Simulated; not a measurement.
Job for the program: R-B3LYP-D3(BJ)/def2-TZVP on CH6O2 (a complex).

Input:
```yaml
crystal:
  periodic: [false, false, false]
  atoms:
    - {symbol: O, position_ang: [-0.18379113, -0.12895090, -0.36700166]}
    - {symbol: H, position_ang: [0.60073216, -0.25452068, -0.90286886]}
    - {symbol: H, position_ang: [0.10385294, -0.19805591, 0.55505933]}
    - {symbol: C, position_ang: [0.23606959, 0.78206520, 3.11057588]}
    - {symbol: O, position_ang: [0.42115554, -0.42787853, 2.40660714]}
    - {symbol: H, position_ang: [-0.72588960, 1.24171563, 2.86678196]}
    - {symbol: H, position_ang: [1.03812345, 1.44790265, 2.79829578]}
    - {symbol: H, position_ang: [0.30115312, 0.62732973, 4.19118324]}
    - {symbol: H, position_ang: [-0.26838952, -1.04940767, 2.66470306]}
basis:
  gaussian:
    orbitals: def2-TZVP
hamiltonian:
  xc: b3lyp
  dispersion: d3bj
relax: {f_tol: 0.004, max_steps: 120}
scf: {lower_state_search: off}
```

It printed:

```
WARN dft: RAYON_NUM_THREADS=2 ignored (pool sized by the plan → 2); use --threads N
Functional definition: B3LYP
these checks for a lower state are left out or cut short: stability, starts, cluster_reference, orbital_swaps, neighbouring_geometries, increment
integrals: 0.03 GiB planned
746 factors; their error is unknown
mean field: 0.36 GiB planned
mean field evaluation 1: about -5221.9643 eV, gradient 7.4e1 eV
mean field evaluation 2: about -5210.6450 eV, gradient 1.1e2 eV
mean field evaluation 4: about -5231.2898 eV, gradient 4.0e0 eV
mean field evaluation 8: about -5231.3219 eV, gradient 4.8e-2 eV
mean field evaluation 16: about -5231.3159 eV, gradient 5.4e-5 eV
mean field -5231.31592015 eV, -192.2473141524 hartree, gradient 8.1e-6 eV, S^2 0.000000; 0 other end points of the search recorded, 0 dependent functions left out
the calculation of the forces begins
reference -5231.31615826 eV, -192.2473229026 hartree; 14, 14 occupied and 115, 115 virtual orbitals, 746 factors
relax step   1: F+E_penalty+E_count = -5231.46020484 eV  Δ(F+E_penalty+E_count) = +0.000e0 eV  max|allowed force component| = 4.876e-1 eV/Å  Δτ_max = 0.0000 Å  (15 SCF iters, accepted)
these checks for a lower state are left out or cut short: stability, starts, cluster_reference, orbital_swaps, neighbouring_geometries, increment
integrals: 0.03 GiB planned
746 factors; their error is unknown
mean field: 0.36 GiB planned
mean field -5231.31338359 eV, -192.2472209354 hartree, gradient 1.2e-6 eV, S^2 0.000000; 0 other end points of the search recorded, 0 dependent functions left out
the calculation of the forces begins
reference -5231.31362285 eV, -192.2472297279 hartree; 14, 14 occupied and 115, 115 virtual orbitals, 746 factors
relax step   2: F+E_penalty+E_count = -5231.45710787 eV  Δ(F+E_penalty+E_count) = +3.097e-3 eV  max|allowed force component| = 6.876e-1 eV/Å  Δτ_max = 0.1043 Å  (20 SCF iters, rejected (line search))
these checks for a lower state are left out or cut short: stability, starts, cluster_reference, orbital_swaps, neighbouring_geometries, increment
integrals: 0.03 GiB planned
746 factors; their error is unknown
mean field: 0.36 GiB planned
mean field evaluation 32: about -5231.3238 eV, gradient 1.7e-6 eV
mean field -5231.32384292 eV, -192.2476053087 hartree, gradient 1.7e-6 eV, S^2 0.000000; 0 other end points of the search recorded, 0 dependent functions left out
the calculation of the forces begins
reference -5231.32408131 eV, -192.2476140692 hartree; 14, 14 occupied and 115, 115 virtual orbitals, 746 factors
relax step   3: F+E_penalty+E_count = -5231.46788780 eV  Δ(F+E_penalty+E_count) = -7.683e-3 eV  max|allowed force component| = 2.164e-1 eV/Å  Δτ_max = 0.0508 Å  (20 SCF iters, accepted)
these checks for a lower state are left out or cut short: stability, starts, cluster_reference, orbital_swaps, neighbouring_geometries, increment
integrals: 0.03 GiB planned
746 factors; their error is unknown
mean field: 0.36 GiB planned
mean field -5231.32473444 eV, -192.2476380715 hartree, gradient 1.4e-6 eV, S^2 0.000000; 0 other end points of the search recorded, 0 dependent functions left out
the calculation of the forces begins
reference -5231.32497193 eV, -192.2476467992 hartree; 14, 14 occupied and 115, 115 virtual orbitals, 746 factors
relax step   4: F+E_penalty+E_count = -5231.46975713 eV  Δ(F+E_penalty+E_count) = -1.869e-3 eV  max|allowed force component| = 1.130e-1 eV/Å  Δτ_max = 0.0433 Å  (19 SCF iters, accepted)
these checks for a lower state are left out or cut short: stability, starts, cluster_reference, orbital_swaps, neighbouring_geometries, increment
integrals: 0.03 GiB planned
746 factors; their error is unknown
mean field: 0.36 GiB planned
mean field -5231.31902315 eV, -192.2474281855 hartree, gradient 2.2e-6 eV, S^2 0.000000; 0 other end points of the search recorded, 0 dependent functions left out
the calculation of the forces begins
reference -5231.31925964 eV, -192.2474368763 hartree; 14, 14 occupied and 115, 115 virtual orbitals, 746 factors
relax step   5: F+E_penalty+E_count = -5231.46670309 eV  Δ(F+E_penalty+E_count) = +3.054e-3 eV  max|allowed force component| = 4.198e-1 eV/Å  Δτ_max = 0.1278 Å  (18 SCF iters, rejected (line search))
these checks for a lower state are left out or cut short: stability, starts, cluster_reference, orbital_swaps, neighbouring_geometries, increment
integrals: 0.03 GiB planned
746 factors; their error is unknown
mean field: 0.36 GiB planned
mean field
[...]
omponent| = 1.162e-2 eV/Å  Δτ_max = 0.0235 Å  (20 SCF iters, accepted)
these checks for a lower state are left out or cut short: stability, starts, cluster_reference, orbital_swaps, neighbouring_geometries, increment
integrals: 0.03 GiB planned
746 factors; their error is unknown
mean field: 0.36 GiB planned
mean field -5231.32483104 eV, -192.2476416213 hartree, gradient 1.4e-6 eV, S^2 0.000000; 0 other end points of the search recorded, 0 dependent functions left out
the calculation of the forces begins
reference -5231.32506739 eV, -192.2476503072 hartree; 14, 14 occupied and 115, 115 virtual orbitals, 746 factors
relax step  10: F+E_penalty+E_count = -5231.47177590 eV  Δ(F+E_penalty+E_count) = -4.103e-5 eV  max|allowed force component| = 8.719e-3 eV/Å  Δτ_max = 0.0088 Å  (20 SCF iters, accepted)
these checks for a lower state are left out or cut short: stability, starts, cluster_reference, orbital_swaps, neighbouring_geometries, increment
integrals: 0.03 GiB planned
746 factors; their error is unknown
mean field: 0.36 GiB planned
mean field -5231.32475801 eV, -192.2476389377 hartree, gradient 1.4e-6 eV, S^2 0.000000; 0 other end points of the search recorded, 0 dependent functions left out
the calculation of the forces begins
reference -5231.32499429 eV, -192.2476476206 hartree; 14, 14 occupied and 115, 115 virtual orbitals, 746 factors
relax step  11: F+E_penalty+E_count = -5231.47190291 eV  Δ(F+E_penalty+E_count) = -1.270e-4 eV  max|allowed force component| = 1.703e-2 eV/Å  Δτ_max = 0.0351 Å  (19 SCF iters, accepted)
these checks for a lower state are left out or cut short: stability, starts, cluster_reference, orbital_swaps, neighbouring_geometries, increment
integrals: 0.03 GiB planned
746 factors; their error is unknown
mean field: 0.36 GiB planned
mean field -5231.32478761 eV, -192.2476400253 hartree, gradient 1.4e-6 eV, S^2 0.000000; 0 other end points of the search recorded, 0 dependent functions left out
the calculation of the forces begins
reference -5231.32502389 eV, -192.2476487086 hartree; 14, 14 occupied and 115, 115 virtual orbitals, 746 factors
relax step  12: F+E_penalty+E_count = -5231.47194211 eV  Δ(F+E_penalty+E_count) = -3.920e-5 eV  max|allowed force component| = 2.683e-2 eV/Å  Δτ_max = 0.0134 Å  (20 SCF iters, accepted)
these checks for a lower state are left out or cut short: stability, starts, cluster_reference, orbital_swaps, neighbouring_geometries, increment
integrals: 0.03 GiB planned
746 factors; their error is unknown
mean field: 0.36 GiB planned
mean field evaluation 96: about -5231.3258 eV, gradient 1.1e0 eV
mean field -5231.32492918 eV, -192.2476452280 hartree, gradient 1.4e-6 eV, S^2 0.000000; 0 other end points of the search recorded, 0 dependent functions left out
the calculation of the forces begins
reference -5231.32516552 eV, -192.2476539133 hartree; 14, 14 occupied and 115, 115 virtual orbitals, 746 factors
relax step  13: F+E_penalty+E_count = -5231.47198957 eV  Δ(F+E_penalty+E_count) = -4.746e-5 eV  max|allowed force component| = 3.094e-2 eV/Å  Δτ_max = 0.0178 Å  (20 SCF iters, accepted)
these checks for a lower state are left out or cut short: stability, starts, cluster_reference, orbital_swaps, neighbouring_geometries, increment
integrals: 0.03 GiB planned
746 factors; their error is unknown
mean field: 0.36 GiB planned
mean field -5231.32497975 eV, -192.2476470865 hartree, gradient 1.4e-6 eV, S^2 0.000000; 0 other end points of the search recorded, 0 dependent functions left out
the calculation of the forces begins
reference -5231.32521604 eV, -192.2476557699 hartree; 14, 14 occupied and 115, 115 virtual orbitals, 746 factors
relax step  14: F+E_penalty+E_count = -5231.47200856 eV  Δ(F+E_penalty+E_count) = -1.898e-5 eV  max|allowed force component| = 2.869e-2 eV/Å  Δτ_max = 0.0107 Å  (20 SCF iters, accepted)
these checks for a lower state are left out or cut short: stability, starts, cluster_reference, orbital_swaps, neighbouring_geometries, increment
integrals: 0.03 GiB planned
746 factors; their error is unknown
mean field: 0.36 GiB planned
mean field -5231.32505673 eV, -192.2476499152 hartree, gradient 1.4e-6 eV, S^2 0.000000; 0 other end points of the search recorded, 0 dependent functions left out
the calculation of the forces begins
reference -5231.32529305 eV, -192.2476586001 hartree; 14, 14 occupied and 115, 115 virtual orbitals, 746 factors
relax step  15: F+E_penalty+E_count = -5231.47202092 eV  Δ(F+E_penalty+E_count) = -1.236e-5 eV  max|allowed force component| = 2.049e-2 eV/Å  Δτ_max = 0.0148 Å  (20 SCF iters, accepted)
these checks for a lower state are left out or cut short: stability, starts, cluster_reference, orbital_swaps, neighbouring_geometries, increment
integrals: 0.03 GiB planned
746 factors; their error is unknown
mean field: 0.36 GiB planned
mean field -5231.32508961 eV, -192.2476511235 hartree, gradient 1.4e-6 eV, S^2 0.000000; 0 other end points of the search recorded, 0 dependent functions left out
the calculation of the forces begins
reference -5231.32532590 eV, -192.2476598071 hartree; 14, 14 occupied and 115, 115 virtual orbitals, 746 factors
relax step  16: F+E_penalty+E_count = -5231.47205871 eV  Δ(F+E_penalty+E_count) = -3.780e-5 eV  max|allowed force component| = 1.313e-2 eV/Å  Δτ_max = 0.0040 Å  (21 SCF iters, accepted)
these checks for a lower state are left out or cut short: stability, starts, cluster_reference, orbital_swaps, neighbouring_geometries, increment
integrals: 0.03 GiB planned
746 factors; their error is unknown
mean field: 0.36 GiB planned
mean field evaluation 128: about -5231.3251 eV, gradient 6.5e-3 eV
mean field -5231.32510332 eV, -192.2476516276 hartree, gradient 1.4e-6 eV, S^2 0.000000; 0 other end points of the search recorded, 0 dependent functions left out
the calculation of the forces begins
reference -5231.32533953 eV, -192.2476603081 hartree; 14, 14 occupied and 115, 115 virtual orbitals, 746 factors
relax step  17: F+E_penalty+E_count = -5231.47206277 eV  Δ(F+E_penalty+E_count) = -4.056e-6 eV  max|allowed force component| = 8.654e-3 eV/Å  Δτ_max = 0.0041 Å  (21 SCF iters, accepted)
these checks for a lower state are left out or cut short: stability, starts, cluster_reference, orbital_swaps, neighbouring_geometries, increment
integrals: 0.03 GiB planned
746 factors; their error is unknown
mean field: 0.36 GiB planned
mean field -5231.32512774 eV, -192.2476525248 hartree, gradient 1.4e-6 eV, S^2 0.000000; 0 other end points of the search recorded, 0 dependent functions left out
the calculation of the forces begins
reference -5231.32536397 eV, -192.2476612063 hartree; 14, 14 occupied and 115, 115 virtual orbitals, 746 factors
relax step  18: F+E_penalty+E_count = -5231.47207134 eV  Δ(F+E_penalty+E_count) = -8.569e-6 eV  max|allowed force component| = 2.776e-3 eV/Å  Δτ_max = 0.0036 Å  (21 SCF iters, accepted)
Total energy: -5231.47230758 eV, -192.2530612841 hartree
Atom 0 at    -0.113691     0.048457    -0.309791 Å, force     0.002436    -0.001443     0.001110 eV/Å
Atom 1 at     0.660196    -0.162113    -0.840438 Å, force    -0.001559     0.000610     0.000839 eV/Å
Atom 2 at     0.097772    -0.256510     0.588839 Å, force    -0.000669     0.000816    -0.001564 eV/Å
Atom 3 at     0.221675     0.758729     3.048827 Å, force    -0.000654    -0.002776     0.000368 eV/Å
Atom 4 at     0.354637    -0.530584     2.445896 Å, force     0.000324    -0.001373    -0.002056 eV/Å
Atom 5 at    -0.765914     1.189929     2.865549 Å, force     0.001322     0.000583     0.001022 eV/Å
Atom 6 at     0.970251     1.397315     2.584887 Å, force    -0.000995     0.000293     0.001262 eV/Å
Atom 7 at     0.409509     0.715004     4.125022 Å, force    -0.000149     0.002298    -0.001349 eV/Å
Atom 8 at    -0.311420    -1.120027     2.814545 Å, force    -0.000058     0.000992     0.000368 eV/Å
Dipole moment:     0.115961    -0.091858     0.518642 e Å
Checks for a lower state left out: stability, starts, cluster_reference, orbital_swaps, neighbouring_geometries, increment
```

The run converged.

Cost: around 30 core-seconds (rough).
